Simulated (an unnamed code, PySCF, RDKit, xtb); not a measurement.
# [C5H11]+: a search for the lowest isomer

Given the formula [C5H11]+ (charge +1) and nothing else, which arrangement of the atoms is the most stable in the gas at 298.15 K, and what are its properties?

Plan: many cheap relaxations first (GFN2-xTB), then density-functional screening, relaxation at PBE0-D3(BJ)/def2-SVP, vibrations and a final energy. The numbers are computed, not measured.

8 further runs of the same task are left out: 8 set aside as unsound or not needed.

## (1) Possible bonding patterns

A program enumerates the bonding patterns with one Lewis structure each (two rings at most, one unusual centre or charged pair), with their diastereomers. That gives 8 candidates.

Candidates are built by distance geometry, with a force field where one applies, in up to four conformers (letters a to d).

## (2) Search with GFN2-xTB

All 21 starts are relaxed the same way. One of them, c446d (enumerated, embedded by distance geometry and MMFF94), in full:

start.xyz

```xyz
16
c446d
C      0.393682    -1.364037     0.979224
C      0.045913     0.036521     1.506369
C      0.787732     1.212438     0.950831
C      0.329637     1.662753    -0.406747
C     -1.130131     2.120913    -0.409038
H     -0.052406    -1.532971     0.045890
H      0.047609    -2.116318     1.680178
H      1.476722    -1.483906     0.912482
H     -0.824526     0.187290     2.083396
H      1.889603     0.965379     0.908417
H      0.711369     2.043559     1.697675
H      0.952757     2.445968    -0.745729
H      0.418291     0.843176    -1.127252
H     -1.382664     2.502970    -1.384515
H     -1.822552     1.330314    -0.140570
H     -1.277517     2.941724     0.303159
```

On the command line:

```console
$ xtb start.xyz --gfn 2 --opt --chrg 1
```

The program printed, shortened:

```text
* xtb version 6.7.1
[...]
          :  # basis functions                  31          :
[...]
          :  # electrons                        30          :
[...]
          :  Hamiltonian                  GFN2-xTB          :
[...]
          :  net charge                          1          :
          :  unpaired electrons                  0          :
[...]
   *** convergence criteria satisfied after 10 iterations ***
[...]
   *** GEOMETRY OPTIMIZATION CONVERGED AFTER 35 ITERATIONS ***
[...]
   *** convergence criteria satisfied after 3 iterations ***
[...]
         ::                     SUMMARY                     ::
         :::::::::::::::::::::::::::::::::::::::::::::::::::::
         :: total energy             -15.824441547468 Eh    ::
         :: gradient norm              0.000475811758 Eh/a0 ::
         :: HOMO-LUMO gap              3.853192718451 eV    ::
         ::.................................................::
         :: SCC energy               -16.082143390425 Eh    ::
         :: -> isotropic ES            0.093838925530 Eh    ::
         :: -> anisotropic ES         -0.012057814279 Eh    ::
         :: -> anisotropic XC          0.014163379338 Eh    ::
         :: -> dispersion             -0.006644507805 Eh    ::
         :: repulsion energy           0.257701842956 Eh    ::
         :: add. restraining           0.000000000000 Eh    ::
         :: total charge               1.000000000000 e     ::
         :::::::::::::::::::::::::::::::::::::::::::::::::::::
[...]
        15        2.0000           -0.6210354             -16.8992 (HOMO)
        16                         -0.4794332             -13.0460 (LUMO)
[...]
          | TOTAL ENERGY              -15.824441547468 Eh   |
          | GRADIENT NORM               0.000475811758 Eh/α |
          | HOMO-LUMO GAP               3.853192718451 eV   |
           -------------------------------------------------
[...]
```

## (3) The minima found

21 of the 21 relaxations converged; 4 ended on a minimum already found. 17 distinct structures remain:

```csv
label,start,SMILES after,spin,energy (kcal/mol),note
c533a,drawn,CC[C+](C)C,singlet,0.0,bonds changed
c471a,drawn,CC[C+](C)C,singlet,0.1,bonds changed
c174a,drawn,CC[C+](C)C,singlet,1.6,
c533b,drawn,CC[C+](C)C,singlet,1.9,bonds changed
c809d,drawn,[H]1[CH2][CH2][CH2][CH2][CH2]1 ‡,singlet,11.6,H-bridged
c762a,drawn,[CH3][CH]1[CH3][CH]1[CH3] ‡,singlet,12.0,bonds changed
c762b,drawn,C[CH+]C(C)C,singlet,14.0,
c446d,drawn,C[CH+]CCC,singlet,14.2,
c403b,drawn,CC[CH+]CC,singlet,15.2,
c446b,drawn,C[CH+]CCC,singlet,15.3,
c446c,drawn,C[CH+]CCC,singlet,15.4,
c446a,drawn,C[CH+]CCC,singlet,15.7,
c403a,drawn,CC[CH+]CC,singlet,16.7,
c228c,drawn,CC[CH+]CC,singlet,17.0,bonds changed
c403c,drawn,CC[CH+]CC,singlet,17.4,
c809b,drawn,[CH2+]CCCC,singlet,33.9,
c809a,drawn,[CH2+]CCCC,singlet,36.5,
```

‡ marks the bonded skeleton alone, with all bonds drawn single: no Lewis structure was assigned that passes a check against the bond lengths.

## (4) Second filter: single points

A choice of the minima (the low ones first, few conformers of a pattern, up to a cap) and the lowest that fell apart get a single point at r2SCAN-D4/def2-SVP on the tight-binding geometry, and one at HF/STO-3G for comparison. The lowest singlets are also tried as triplets at the same geometry (label ending in t). Within 40 kcal/mol but not screened, among others: c174a, c533b, c762a, c446c, c446a, c228c, c403c, c809a. The first, c533a:

input.yaml

```yaml
crystal:
  periodic: [false, false, false]
  atoms:
    - symbol: C
      position_ang: [0.059696, 0.340280, -1.344894]
    - symbol: C
      position_ang: [0.593034, -0.855178, -0.501927]
    - symbol: C
      position_ang: [-0.442506, -1.874349, -0.559791]
    - symbol: C
      position_ang: [-1.397477, -1.990550, 0.524125]
    - symbol: C
      position_ang: [-0.547058, -2.739446, -1.715824]
    - symbol: H
      position_ang: [-0.138478, 0.047568, -2.371505]
    - symbol: H
      position_ang: [0.824845, 1.110810, -1.344608]
    - symbol: H
      position_ang: [0.783580, -0.502502, 0.511427]
    - symbol: H
      position_ang: [1.519111, -1.190511, -0.971618]
    - symbol: H
      position_ang: [-0.847047, 0.748575, -0.908699]
    - symbol: H
      position_ang: [-1.731987, -1.007542, 0.866298]
    - symbol: H
      position_ang: [-2.247748, -2.629157, 0.298435]
    - symbol: H
      position_ang: [-0.875366, -2.398208, 1.399220]
    - symbol: H
      position_ang: [-0.341042, -3.767316, -1.388440]
    - symbol: H
      position_ang: [0.147780, -2.491517, -2.514691]
    - symbol: H
      position_ang: [-1.572936, -2.791081, -2.090706]
basis:
  gaussian:
    orbitals: def2-SVP
total_charge: 1
hamiltonian:
  xc: r2scan
  dispersion: d4
scf:
  lower_state_search: off
```

On the command line:

```console
$ dft run input.yaml --threads 2 --pin off --max-ram 4350MiB --events-out events.jsonl --progress --plain --runs-dir runs
```

The program printed, shortened:

```text
Warning: RAYON_NUM_THREADS=2 ignored (pool sized by the plan → 2); use --threads N
Functional definition: r2SCAN
  name "r2SCAN"
[...]
1428 factors; their error is unknown
[...]
mean field -5349.41100609 eV, -196.5872285127 hartree, gradient 4.7e-6 eV, S^2 0.000000; 0 other end points of the search recorded, 0 dependent functions left out
reference -5349.41101615 eV, -196.5872288825 hartree; 20, 20 occupied and 105, 105 virtual orbitals, 1428 factors
Total energy: -5349.47895648 eV, -196.5897256437 hartree
Checks for a lower state left out: stability, starts, cluster_reference, orbital_swaps, neighbouring_geometries, increment
```

Run time: 2.6 s. Hardware: 2 threads of Arm Neoverse V1, shared host.

Relative energies in kcal/mol, each column from its lowest structure that stays in one piece:

```csv
label,SMILES,spin,GFN2-xTB,HF/STO-3G,r2SCAN-D4/def2-SVP
c533a,CC[C+](C)C,singlet,0.0,0.0,0.0
c471a,CC[C+](C)C,singlet,0.1,0.0,0.0
c762b,C[CH+]C(C)C,singlet,14.0,17.9,13.6
c446d,C[CH+]CCC,singlet,14.2,21.9,13.7
c403b,CC[CH+]CC,singlet,15.2,16.2,15.4
c446b,C[CH+]CCC,singlet,15.3,18.3,16.4
c403a,CC[CH+]CC,singlet,16.7,17.0,17.4
c809d,[H]1[CH2][CH2][CH2][CH2][CH2]1 ‡,singlet,11.6,27.5,20.4
c809b,[CH2+]CCCC,singlet,33.9,46.4,37.6
c533at,CC[C+](C)C,triplet,–,–,102.3
```

‡ marks the bonded skeleton alone, with all bonds drawn single: no Lewis structure was assigned that passes a check against the bond lengths.

## (5) Refinement at PBE0-D3(BJ)/def2-SVP

5 candidates are relaxed at PBE0-D3(BJ)/def2-SVP (chosen among the lowest in one piece). The first, c533a:

Changes to input.yaml since step 4:

```diff
@@ -1 +1,3 @@
+basis:
+  gaussian: {orbitals: def2-SVP}
 crystal:
@@ -35,10 +37,5 @@
       position_ang: [-1.572936, -2.791081, -2.090706]
-basis:
-  gaussian:
-    orbitals: def2-SVP
 total_charge: 1
-hamiltonian:
-  xc: r2scan
-  dispersion: d4
-scf:
-  lower_state_search: off
+hamiltonian: {xc: {name: PBE0}, dispersion: d3bj}
+scf: {lower_state_search: "off"}
+relax: {f_tol: 0.003}
```

On the command line:

```console
$ dft run input.yaml --threads 2 --pin off --max-ram 4350MiB --events-out events.jsonl --progress --plain --runs-dir runs
```

The program printed:

```text
Warning: RAYON_NUM_THREADS=2 ignored (pool sized by the plan → 2); use --threads N
The last accepted step is kept in runs//last_step.txt (removed where the run ends without a failure and the disk answers)
Functional definition: PBE0
  name "PBE0"
  parameter a = 0.25
  parameter kappa = 0.804
  parameter beta = 0.06672455060314922
  exchange = (1 - a)*pbe_x(kappa = kappa, mu = beta*pi^2/3) + a*exact_x
  correlation = pbe_c(beta = beta)
these checks for a lower state are left out or cut short: stability, starts, cluster_reference, orbital_swaps, neighbouring_geometries, increment
1437 factors; integrals over basis functions are off by at most 2.7e-4 eV
mean field evaluation 1: about -5333.5610 eV, gradient 7.2e1 eV
mean field evaluation 2: about -5332.3652 eV, gradient 7.3e1 eV
mean field evaluation 4: about -5346.2527 eV, gradient 2.5e0 eV
mean field evaluation 8: about -5346.3004 eV, gradient 1.7e-1 eV
mean field evaluation 16: about -5346.3005 eV, gradient 7.3e-6 eV
mean field -5346.30048475 eV, -196.4729189620 hartree, gradient 7.6e-6 eV, S^2 0.000000; 0 other end points of the search recorded, 0 dependent functions left out
the calculation of the forces begins
reference -5346.30051318 eV, -196.4729200066 hartree; 20, 20 occupied and 105, 105 virtual orbitals, 1437 factors
relax step   1: F+E_penalty+E_count = -5346.57898481 eV  Δ(F+E_penalty+E_count) = +0.000e0 eV  max|allowed force component| = 4.431e-1 eV/Å  Δτ_max = 0.0000 Å  (15 SCF iters, accepted)
these checks for a lower state are left out or cut short: stability, starts, cluster_reference, orbital_swaps, neighbouring_geometries, increment
1437 factors; integrals over basis functions are off by at most 2.8e-4 eV
mean field -5346.33760624 eV, -196.4742831514 hartree, gradient 2.2e-6 eV, S^2 0.000000; 0 other end points of the search recorded, 0 dependent functions left out
the calculation of the forces begins
reference -5346.33763487 eV, -196.4742842037 hartree; 20, 20 occupied and 105, 105 virtual orbitals, 1437 factors
relax step   2: F+E_penalty+E_count = -5346.61516865 eV  Δ(F+E_penalty+E_count) = -3.618e-2 eV  max|allowed force component| = 1.750e-1 eV/Å  Δτ_max = 0.0304 Å  (19 SCF iters, accepted)
these checks for a lower state are left out or cut short: stability, starts, cluster_reference, orbital_swaps, neighbouring_geometries, increment
1437 factors; integrals over basis functions are off by at most 2.9e-4 eV
mean field evaluation 32: about -5346.3417 eV, gradient 2.2e-6 eV
mean field -5346.34167116 eV, -196.4744325346 hartree, gradient 2.2e-6 eV, S^2 0.000000; 0 other end points of the search recorded, 0 dependent functions left out
the calculation of the forces begins
reference -5346.34169987 eV, -196.4744335895 hartree; 20, 20 occupied and 105, 105 virtual orbitals, 1437 factors
relax step   3: F+E_penalty+E_count = -5346.61892902 eV  Δ(F+E_penalty+E_count) = -3.760e-3 eV  max|allowed force component| = 7.580e-2 eV/Å  Δτ_max = 0.0183 Å  (19 SCF iters, accepted)
[... from here on, the SCF cycles and remarks between the steps are left out ...]
relax step   4: F+E_penalty+E_count = -5346.61956611 eV  Δ(F+E_penalty+E_count) = -6.371e-4 eV  max|allowed force component| = 5.002e-2 eV/Å  Δτ_max = 0.0358 Å  (18 SCF iters, accepted)
relax step   5: F+E_penalty+E_count = -5346.60515775 eV  Δ(F+E_penalty+E_count) = +1.441e-2 eV  max|allowed force component| = 4.797e-1 eV/Å  Δτ_max = 0.0508 Å  (19 SCF iters, rejected (line search))
relax step   6: F+E_penalty+E_count = -5346.62060540 eV  Δ(F+E_penalty+E_count) = -1.039e-3 eV  max|allowed force component| = 3.071e-2 eV/Å  Δτ_max = 0.0254 Å  (19 SCF iters, accepted)
relax step   7: F+E_penalty+E_count = -5346.62110199 eV  Δ(F+E_penalty+E_count) = -4.966e-4 eV  max|allowed force component| = 6.964e-2 eV/Å  Δτ_max = 0.0555 Å  (18 SCF iters, accepted)
relax step   8: F+E_penalty+E_count = -5346.62139813 eV  Δ(F+E_penalty+E_count) = -2.961e-4 eV  max|allowed force component| = 3.970e-2 eV/Å  Δτ_max = 0.0077 Å  (14 SCF iters, accepted)
relax step   9: F+E_penalty+E_count = -5346.62180715 eV  Δ(F+E_penalty+E_count) = -4.090e-4 eV  max|allowed force component| = 1.989e-2 eV/Å  Δτ_max = 0.0268 Å  (19 SCF iters, accepted)
relax step  10: F+E_penalty+E_count = -5346.62209576 eV  Δ(F+E_penalty+E_count) = -2.886e-4 eV  max|allowed force component| = 1.168e-2 eV/Å  Δτ_max = 0.0439 Å  (18 SCF iters, accepted)
relax step  11: F+E_penalty+E_count = -5346.62215489 eV  Δ(F+E_penalty+E_count) = -5.913e-5 eV  max|allowed force component| = 2.052e-2 eV/Å  Δτ_max = 0.0237 Å  (19 SCF iters, accepted)
relax step  12: F+E_penalty+E_count = -5346.62210691 eV  Δ(F+E_penalty+E_count) = +4.797e-5 eV  max|allowed force component| = 4.654e-2 eV/Å  Δτ_max = 0.0195 Å  (19 SCF iters, rejected (line search))
relax step  13: F+E_penalty+E_count = -5346.62221812 eV  Δ(F+E_penalty+E_count) = -6.323e-5 eV  max|allowed force component| = 9.097e-3 eV/Å  Δτ_max = 0.0095 Å  (12 SCF iters, accepted)
relax step  14: F+E_penalty+E_count = -5346.62227151 eV  Δ(F+E_penalty+E_count) = -5.339e-5 eV  max|allowed force component| = 1.258e-2 eV/Å  Δτ_max = 0.0177 Å  (13 SCF iters, accepted)
relax step  15: F+E_penalty+E_count = -5346.62233294 eV  Δ(F+E_penalty+E_count) = -6.143e-5 eV  max|allowed force component| = 2.993e-2 eV/Å  Δτ_max = 0.0267 Å  (19 SCF iters, accepted)
relax step  16: F+E_penalty+E_count = -5346.62239536 eV  Δ(F+E_penalty+E_count) = -6.242e-5 eV  max|allowed force component| = 3.842e-2 eV/Å  Δτ_max = 0.0182 Å  (14 SCF iters, accepted)
relax step  17: F+E_penalty+E_count = -5346.62249269 eV  Δ(F+E_penalty+E_count) = -9.732e-5 eV  max|allowed force component| = 5.091e-2 eV/Å  Δτ_max = 0.0291 Å  (19 SCF iters, accepted)
relax step  18: F+E_penalty+E_count = -5346.62247723 eV  Δ(F+E_penalty+E_count) = +1.546e-5 eV  max|allowed force component| = 4.927e-2 eV/Å  Δτ_max = 0.0154 Å  (13 SCF iters, rejected (line search))
relax step  19: F+E_penalty+E_count = -5346.62261908 eV  Δ(F+E_penalty+E_count) = -1.264e-4 eV  max|allowed force component| = 1.651e-2 eV/Å  Δτ_max = 0.0074 Å  (13 SCF iters, accepted)
relax step  20: F+E_penalty+E_count = -5346.62269847 eV  Δ(F+E_penalty+E_count) = -7.939e-5 eV  max|allowed force component| = 1.422e-2 eV/Å  Δτ_max = 0.0276 Å  (19 SCF iters, accepted)
relax step  21: F+E_penalty+E_count = -5346.62273415 eV  Δ(F+E_penalty+E_count) = -3.568e-5 eV  max|allowed force component| = 1.621e-2 eV/Å  Δτ_max = 0.0249 Å  (19 SCF iters, accepted)
relax step  22: F+E_penalty+E_count = -5346.62275872 eV  Δ(F+E_penalty+E_count) = -2.456e-5 eV  max|allowed force component| = 1.125e-2 eV/Å  Δτ_max = 0.0108 Å  (13 SCF iters, accepted)
relax step  23: F+E_penalty+E_count = -5346.62282475 eV  Δ(F+E_penalty+E_count) = -6.603e-5 eV  max|allowed force component| = 1.111e-2 eV/Å  Δτ_max = 0.0338 Å  (18 SCF iters, accepted)
relax step  24: F+E_penalty+E_count = -5346.62284513 eV  Δ(F+E_penalty+E_count) = -2.038e-5 eV  max|allowed force component| = 1.917e-2 eV/Å  Δτ_max = 0.0212 Å  (19 SCF iters, accepted)
relax step  25: F+E_penalty+E_count = -5346.62269946 eV  Δ(F+E_penalty+E_count) = +1.457e-4 eV  max|allowed force component| = 4.659e-2 eV/Å  Δτ_max = 0.0346 Å  (18 SCF iters, rejected (line search))
relax step  26: F+E_penalty+E_count = -5346.62288097 eV  Δ(F+E_penalty+E_count) = -3.584e-5 eV  max|allowed force component| = 6.300e-3 eV/Å  Δτ_max = 0.0105 Å  (14 SCF iters, accepted)
relax step  27: F+E_penalty+E_count = -5346.62289385 eV  Δ(F+E_penalty+E_count) = -1.288e-5 eV  max|allowed force component| = 4.489e-3 eV/Å  Δτ_max = 0.0139 Å  (13 SCF iters, accepted)
relax step  28: F+E_penalty+E_count = -5346.62290115 eV  Δ(F+E_penalty+E_count) = -7.302e-6 eV  max|allowed force component| = 5.889e-3 eV/Å  Δτ_max = 0.0149 Å  (13 SCF iters, accepted)
relax step  29: F+E_penalty+E_count = -5346.62290526 eV  Δ(F+E_penalty+E_count) = -4.114e-6 eV  max|allowed force component| = 4.510e-3 eV/Å  Δτ_max = 0.0075 Å  (13 SCF iters, accepted)
relax step  30: F+E_penalty+E_count = -5346.62291040 eV  Δ(F+E_penalty+E_count) = -5.133e-6 eV  max|allowed force component| = 2.470e-3 eV/Å  Δτ_max = 0.0113 Å  (13 SCF iters, accepted)
relax step  31: F+E_penalty+E_count = -5346.62291247 eV  Δ(F+E_penalty+E_count) = -2.073e-6 eV  max|allowed force component| = 3.171e-3 eV/Å  Δτ_max = 0.0098 Å  (13 SCF iters, accepted)
relax step  32: F+E_penalty+E_count = -5346.62291142 eV  Δ(F+E_penalty+E_count) = +1.045e-6 eV  max|allowed force component| = 5.356e-3 eV/Å  Δτ_max = 0.0102 Å  (13 SCF iters, rejected (line search))
relax step  33: F+E_penalty+E_count = -5346.62291106 eV  Δ(F+E_penalty+E_count) = +1.404e-6 eV  max|allowed force component| = 5.985e-3 eV/Å  Δτ_max = 0.0049 Å  (13 SCF iters, rejected (line search))
relax step  34: F+E_penalty+E_count = -5346.62291327 eV  Δ(F+E_penalty+E_count) = -7.979e-7 eV  max|allowed force component| = 1.183e-3 eV/Å  Δτ_max = 0.0024 Å  (12 SCF iters, accepted)
these checks for a lower state are left out or cut short: stability, starts, cluster_reference, orbital_swaps, neighbouring_geometries, increment
1437 factors; integrals over basis functions are off by at most 3.1e-4 eV
mean field -5346.34552467 eV, -196.4745741483 hartree, gradient 1.6e-6 eV, S^2 0.000000; 0 other end points of the search recorded, 0 dependent functions left out
the calculation of the forces begins
reference -5346.34555325 eV, -196.4745751988 hartree; 20, 20 occupied and 105, 105 virtual orbitals, 1437 factors
relax step  35: F+E_penalty+E_count = -5346.62291359 eV  Δ(F+E_penalty+E_count) = -3.223e-7 eV  max|allowed force component| = 2.885e-4 eV/Å  Δτ_max = 0.0036 Å  (12 SCF iters, accepted)
Total energy: -5346.62294217 eV, -196.4847690536 hartree
Atom 0 at     0.037881     0.366865    -1.314483 Å, force     0.000072    -0.000260     0.000236 eV/Å
Atom 1 at     0.601967    -0.866977    -0.539317 Å, force     0.000057     0.000288    -0.000199 eV/Å
Atom 2 at    -0.468003    -1.853578    -0.587565 Å, force    -0.000241    -0.000055     0.000223 eV/Å
Atom 3 at    -1.462915    -1.894575     0.477359 Å, force     0.000116     0.000181    -0.000185 eV/Å
Atom 4 at    -0.525717    -2.805849    -1.689908 Å, force     0.000008    -0.000176    -0.000034 eV/Å
Atom 5 at    -0.188368     0.125801    -2.361823 Å, force     0.000023    -0.000054     0.000028 eV/Å
Atom 6 at     0.822984     1.135702    -1.297548 Å, force    -0.000022     0.000051     0.000009 eV/Å
Atom 7 at     0.830575    -0.561556     0.492282 Å, force    -0.000006     0.000033    -0.000032 eV/Å
Atom 8 at     1.507394    -1.221658    -1.053523 Å, force     0.000021    -0.000061     0.000041 eV/Å
Atom 9 at    -0.860139     0.778325    -0.834377 Å, force    -0.000035     0.000090    -0.000055 eV/Å
Atom 10 at    -1.545040    -0.948729     1.031064 Å, force    -0.000007    -0.000085    -0.000016 eV/Å
Atom 11 at    -2.439064    -2.290281     0.167322 Å, force     0.000036    -0.000019     0.000048 eV/Å
Atom 12 at    -1.040240    -2.626760     1.203864 Å, force     0.000020    -0.000037    -0.000070 eV/Å
Atom 13 at     0.016483    -3.696685    -1.296092 Å, force    -0.000073     0.000093    -0.000081 eV/Å
Atom 14 at     0.039105    -2.483186    -2.575412 Å, force    -0.000052    -0.000005     0.000079 eV/Å
Atom 15 at    -1.540501    -3.146982    -1.935040 Å, force     0.000082     0.000016     0.000007 eV/Å
Dipole moment:    -0.043598    -0.308396     0.113491 e Å
Checks for a lower state left out: stability, starts, cluster_reference, orbital_swaps, neighbouring_geometries, increment
```

Wall time 1.7 min (2 threads of Arm Neoverse V1, shared host).

Energy change by step (eV): 0.0000, -0.0362, -0.0399, -0.0406, -0.0262, -0.0416, -0.0421, -0.0424, -0.0428, -0.0431, -0.0432, -0.0431, -0.0432, -0.0433, -0.0433, -0.0434, -0.0435, -0.0435, -0.0436, -0.0437, -0.0437, -0.0438, -0.0438, -0.0439, -0.0437, -0.0439, -0.0439, -0.0439, -0.0439, -0.0439.

After the run. Bond lengths: C1–C2 1.563 Å, C2–C3 1.456 Å, C3–C4 1.458 Å, C3–C5 1.458 Å, C1–H6 1.098 Å, C1–H7 1.099 Å, C2–H8 1.100 Å, C2–H9 1.100 Å, C1–H10 1.098 Å, C4–H11 1.099 Å, C4–H12 1.098 Å, C4–H13 1.115 Å, C5–H14 1.115 Å, C5–H15 1.099 Å, C5–H16 1.098 Å. Some angles: C1–C2–C3 104.7°, C2–C3–C4 119.8°, C2–C3–C5 119.8°, C4–C3–C5 120.5°, C1–C2–H8 108.7°, C1–C2–H9 108.7°, C3–C2–H8 111.8°, C3–C2–H9 111.8°, C2–C1–H6 112.0°, C2–C1–H7 106.7°.

(Part 1 of 3 ends here.)
